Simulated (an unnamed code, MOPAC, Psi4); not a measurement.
Reaction (SMILES): N[C]=O -> C([NH])=O

Wanted: isomerisation energy (enthalpy at 298 K), in kcal/mol. Conventions: no dispersion term unless named; no spin-orbit coupling; non-relativistic; 6-31G* and kin with 6d, 5d where marked; valence correlation only; UHF or UKS for open shells. CBS(X,Y): correlation extrapolated as X^-3; Hartree-Fock from the larger set. [CCSD(T)-MP2]/basis is that difference in the basis named. First-principles rows: single points at B3LYP-D3(BJ) geometries (unnamed code), with unscaled harmonic terms from B3LYP/6-31G* at its own minima. In these geometries the N-H bond of [NH]C=O is twisted out of the NCO plane; a planar form, which may lie lower, is not compared here. Semi-empirical rows: MOPAC heats of formation at their own minima for 298 K.

```
species  coefficient  E at wB97X-D/6-31G* (Psi4), Eh  E at wB97M-V/def2-TZVPD (unnamed code), Eh  H(298 K) - E, kcal/mol  heat of formation at MNDO (MOPAC), kcal/mol
-------  -----------  ------------------------------  ------------------------------------  ----------------------  -------------------------------------------
N[C]=O            -1                      -169.17496                            -169.25565                   23.57                                        -7.89
[NH]C=O           +1                      -169.14014                            -169.21850                   21.63                                         3.14
```

Coupled cluster (unnamed code) is a level with limits of its own, used here on species with T1 under 0.025 (0.045 for open shells) and stable references: RI-MP2/CBS(cc-pVTZ,cc-pVQZ)+[CCSD(T)-MP2]/cc-pVTZ. Value to compare with, RI-MP2/CBS(cc-pVTZ,cc-pVQZ)+[CCSD(T)-MP2]/cc-pVTZ (unnamed code): 21.1 kcal/mol. 1 Eh = 627.5095 kcal/mol.

Question: Compute it at each level from the table, and compare with RI-MP2/CBS(cc-pVTZ,cc-pVQZ)+[CCSD(T)-MP2]/cc-pVTZ (unnamed code).

Answer: 
- wB97X-D/6-31G*: the sum of coefficient times E is 0.03482 Eh, or 21.85 kcal/mol; the thermal terms add -1.94. Result: 19.9 kcal/mol. Its difference against RI-MP2/CBS(cc-pVTZ,cc-pVQZ)+[CCSD(T)-MP2]/cc-pVTZ (unnamed code) is -1.2 kcal/mol.
- wB97M-V/def2-TZVPD: the sum of coefficient times E is 0.03715 Eh, or 23.31 kcal/mol; the thermal terms add -1.94. Result: 21.4 kcal/mol. Its difference against RI-MP2/CBS(cc-pVTZ,cc-pVQZ)+[CCSD(T)-MP2]/cc-pVTZ (unnamed code) is 0.3 kcal/mol.
- MNDO: the sum of coefficient times heat of formation is 11.03 kcal/mol; it needs no thermal term. Its difference against RI-MP2/CBS(cc-pVTZ,cc-pVQZ)+[CCSD(T)-MP2]/cc-pVTZ (unnamed code) is -10.1 kcal/mol.
